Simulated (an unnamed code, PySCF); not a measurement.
Molecule: C4H10OSi, charge 0, multiplicity 1. SMILES: C(C[SiH2]C)(=O)C
Structure (B3LYP-D3(BJ)/def2-TZVP (unnamed code) minimum search):
```
C
H 1 1.0916
H 1 1.0918 2 109.43
C 1 1.5031 2 109.17 3 -122.65
O 4 1.2126 1 121.63 2 -34.23
C 4 1.5122 5 121.69 1 178.18
H 6 1.0874 4 110.14 5 -7.39
H 6 1.0924 7 110.17 4 122.31
H 6 1.0934 7 109.46 8 117.38
Si 1 1.9014 2 107.08 3 117.27
H 10 1.4838 1 107.68 2 -66.05
H 10 1.4853 11 108.01 1 116.71
C 10 1.8673 11 111.32 12 121.76
H 13 1.0910 10 110.43 11 175.10
H 13 1.0915 14 108.61 10 -122.04
H 13 1.0916 14 107.71 15 -116.96
```


Property: enthalpy of formation at 298 K (from the atomisation energy, B3LYP-D3(BJ)/def2-TZVP harmonic zero-point and thermal terms from PySCF, and the atoms' enthalpies of formation in the G2/97 table, which holds older values for B and Si; no spin-orbit terms, and no core term in the frozen-core levels), in kcal/mol. Cores are frozen in the correlated levels unless marked. UHF or UKS for open shells. Spin-orbit coupling is left out. No relativistic terms. The coupled-cluster limit lacks core correlation, which all-electron functionals hold. CBS(X,Y): correlation extrapolated as X^-3; Hartree-Fock from the larger set. The bracket is a focal-point correction in the basis named.

```tsv
level	program	enthalpy of formation at 298 K (kcal/mol)	minus last row
BLYP-D3(BJ)/def2-TZVPD	unnamed code + dftd3	-53.0	4.6
revPBE-D3(BJ)/def2-TZVPD	unnamed code + dftd3	-48.2	9.4
revPBE-D4/def2-TZVPD	unnamed code + dftd4	-52.2	5.4
r2SCAN-D4/def2-TZVPD	unnamed code + dftd4	-62.0	-4.4
B97M-V/def2-TZVPD	unnamed code	-60.0	-2.4
B3LYP-D3(BJ)/def2-TZVPD	unnamed code + dftd3	-59.7	-2.1
PBE0/STO-3G	unnamed code	-351.2	-293.6
PBE0/6-31G*	unnamed code	-55.9	1.7
LC-wPBE-D3(BJ)/def2-TZVPD	unnamed code + dftd3	-62.4	-4.8
LC-wPBE-D4/def2-TZVPD	unnamed code + dftd4	-63.2	-5.6
B2GP-PLYP-D4/def2-TZVPD	unnamed code + dftd4	-39.3	18.3
B2PLYP/def2-TZVPD	unnamed code	-38.4	19.2
RI-MP2/aug-cc-pV(T+d)Z	unnamed code	-47.4	10.2
RI-MP2/CBS(cc-pV(T+d)Z,cc-pV(Q+d)Z)	unnamed code	-76.2	-18.6
SCS-MP2/6-31G	unnamed code	167.9	225.5
CCSD/cc-pV(D+d)Z	unnamed code	63.2	120.8
CCSD(T)/6-31G	unnamed code	168.8	226.4
CCSD(T) with core electrons (1s frozen past Ne)/cc-pwCVTZ	unnamed code	-29.1	28.5
RI-MP2/CBS(cc-pV(T+d)Z,cc-pV(Q+d)Z)+[CCSD(T)-MP2]/cc-pV(T+d)Z	unnamed code	-58.9	-1.3
RI-MP2/CBS(cc-pV(T+d)Z,cc-pV(Q+d)Z)+[CCSD(T)-MP2]/cc-pV(Q+d)Z	unnamed code	-58.1	-0.5
CCSD(T)/CBS(cc-pV(T+d)Z,cc-pV(Q+d)Z)	unnamed code	-57.6	0.0
```
